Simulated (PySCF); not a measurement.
Several molecules and their computed UV-vis stick spectra, shuffled. Method used: PySCF, TDDFT CAM-B3LYP/def2-SVPD, vertical, gas phase, core orbitals frozen in the response. Geometries: PBE0-D3(BJ)/def2-SVP; one conformer of each isolated species. Triplets are in the Tamm–Dancoff approximation.

A. `C[C@H]1CC(=O)O1`
B. `C=COC(C)=O`
C. `C=C(C)C(=O)O`

Lowest singlet levels (six at most, fewer where fewer were computed) with oscillator strengths:

1. 212 nm (f 0.001); 190 nm (f 0.434); 173 nm (f 0.047); 161 nm (f 0.095); 157 nm (f 0.003); 153 nm (f 0.001); T1 4.17 eV
2. 240 nm (f 0.000); 200 nm (f 0.309); 169 nm (f 0.066); 164 nm (f 0.007); 161 nm (f 0.000); 158 nm (f 0.082); T1 3.74 eV
3. 207 nm (f 0.000); 156 nm (f 0.035); 153 nm (f 0.115); 147 nm (f 0.014); 143 nm (f 0.002); 142 nm (f 0.007); T1 5.48 eV

Problem. Which spectrum belongs to which structure?

Solution. 1 = B, 2 = C, 3 = A.
- A: S1 at 5.98 eV, HOMO→LUMO+1 (89%); S1 has the pattern of n→π* at C=O; HOMO -9.68 and LUMO 1.05 eV.
- B: S1 at 5.85 eV, HOMO-1→LUMO (80%), HOMO-1→LUMO+3 (17%); Löwdin shares by element: HOMO carbon 65% or more, oxygen 24%; LUMO carbon 57% or more, oxygen 18% or more (atoms not listed hold the other 25%); HOMO -8.75 and LUMO 0.59 eV.
- C: S1 at 5.17 eV, HOMO-1→LUMO (93%); Löwdin shares by element: HOMO carbon 82% (atoms not listed hold the other 19%); LUMO carbon 64% or more, oxygen 16% or more (atoms not listed hold the other 19%); HOMO -9.32 and LUMO -0.32 eV; point group Cs, 2 of its 6 listed states under f = 0.0005.
A and B have S1 within 0.14 eV of each other; their strongest listed levels stand at 8.09 eV (f 0.115) and 6.53 eV (f 0.434).

Time and hardware: 3 timed runs behind this (TDDFT CAM-B3LYP/def2-SVPD; inputs of 12 atoms) took 71 to 80 s of wall time each, on one thread of Arm Neoverse V2 (where recorded). Some hosts were shared with other jobs.
